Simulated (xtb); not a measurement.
furan (C4H4O), singlet, geometry from GFN2-xTB. Base run: GFN2-xTB (xtb).

Here is a job for xtb.
```
$ xtb mol.xyz --gfn 2 --chrg 0 --uhf 0 --json

# file mol.xyz
9

O     -0.00798452    -0.00251073     1.15090764
C     -0.00772947     1.07855182     0.35476202
C      0.00283925    -1.08008955     0.35012622
C      0.00316098     0.71058145    -0.95411083
C      0.01009858    -0.70641198    -0.95715390
H     -0.01572036     2.03941226     0.82982610
H      0.00426721    -2.04301371     0.82105887
H      0.00592920     1.35759045    -1.80703656
H      0.01918407    -1.34969359    -1.81285061
```

Variants of this job, named by their change:

```
change                         ΔE vs base (kcal/mol)  SCF cycles  dipole (D)
-----------------------------  ---------------------  ----------  ----------
base                                           0.000          10        0.39
charge = -1; multiplicity = 2                 -46.83          10           -
charge = 2; multiplicity = 1                   849.8          18           -
charge = 0; multiplicity = 5                   282.2           9        0.66
charge = 1; multiplicity = 2                   335.0          11           -
charge = 1; multiplicity = 4                   474.3          10           -
charge = 0; multiplicity = 3                   115.7          11        0.97
```

All states are at the same geometry, so the differences are vertical. In GFN-xTB differences between charges lack an empirical shift and aren't ionisation energies, and spin states lack spin polarisation.
